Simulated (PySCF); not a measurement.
A species of formula C3H2FNO has this rotational fingerprint, computed with PBE0-D3(BJ)/def2-SVP geometry optimisation, gas phase in PySCF:

| Item | Value |
| --- | --- |
| Rotational constants | A = 9713, B = 3705, C = 2682 MHz |
| Dipole components | \|μa\| = 1.32 D, \|μb\| = 3.11 D, \|μc\| = 0.00 D |
| Inertial defect | 0.00 u·Å² |
| κ | -0.71 |

**Question.** Which structure is it? (One computed conformer of each.)
A. `Fc1cnoc1`
B. `FC1=NC=CO1`
C. `Fc1ccon1`

**Answer.** C. It is Fc1ccon1, an asymmetric top, point group Cs. The candidates at the same level (rigid rotor, commonest isotopes):

| SMILES | A (MHz) | B (MHz) | C (MHz) | μa (D) | μb (D) | μc (D) | Δ (u·Å²) | point group | rotor |
| --- | --- | --- | --- | --- | --- | --- | --- | --- | --- |
| Fc1ccon1 | 9713 | 3705 | 2682 | 1.32 | 3.11 | 0.00 | 0.00 | Cs | asymmetric top |
| Fc1cnoc1 | 9685 | 3540 | 2593 | 1.56 | 0.62 | 0.00 | 0.00 | Cs | asymmetric top |
| Fc1ncco1 | 9735 | 3933 | 2801 | 1.93 | 1.36 | 0.00 | 0.00 | Cs | asymmetric top |

`Fc1ncco1` has B 6 % too high; `Fc1cnoc1` has B 4 % too low. In the right answer the mirror of this Cs structure is the ab plane, so μc vanishes by symmetry. No structure here is proved a minimum.

Time and hardware: 3 timed runs behind this (PBE0-D3(BJ)/def2-SVP geometry optimisation; inputs of 8 atoms) needed 20 to 40 s of wall time each, on one thread of Arm Neoverse N1 (where recorded). Some hosts were shared with other jobs.
